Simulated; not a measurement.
**What it costs to change the join: TiAl (1 0 1) on monoclinic HfO2 (1 0 0)**

Periodic stacks without vacuum, TiAl (1 0 1) on monoclinic HfO2 (1 0 0); both interfaces of a cell carry the change. As cut, the substrate ends in O and O planes and the film in AlTi and AlTi planes. All cells share the in-plane lattice within 0.1 %; atoms, period and the film's lateral shift were relaxed first with the CHGNet potential, then at PBE, once from one start each, so registries can end apart. The unchanged cell is such a single relaxation too: if a lower arrangement of it exists, the changes cost more than shown.

Plane-wave PAW runs of the program, PBE at 420 eV, without spin–orbit coupling or a Hubbard term. The stacks are run without spin polarisation. The cells are models built for this series, cut from the relaxed bulk crystals, not measured interface structures.

| cell | atoms gained or lost | period at the end (Å) | total energy (eV) | energy per atom added, swapped in or removed (eV) |
|---|---|---|---|---|
| unchanged | – | 25.15 | -226637.201 | – |
| 1 H added at each interface | +2 H | 25.34 | -226668.852 | ? |
| one O vacancy in the substrate about 2 Å from each interface | −2 O | 25.34 | -225496.132 | +5.57 |
| one O vacancy in the substrate at each interface | −2 O | 25.09 | -225497.139 | +5.06 |

References, each relaxed at the same level, per atom: H from H2 molecule in a box, -15.872 eV; O from O2 molecule in a box, -564.968 eV. O2 is the spin-polarised triplet, which PBE overbinds. Gases are single molecules in a box, without zero-point energy.

Work out the missing value, for «1 H added at each interface», and say where it stands among the rows.

[-226668.852 − (-226637.201) − 2 × (-15.872)] / 2 = +0.05 eV, number 1 of 3 from the lowest. A positive value means that the change costs energy against the references at 0 K, at PBE.
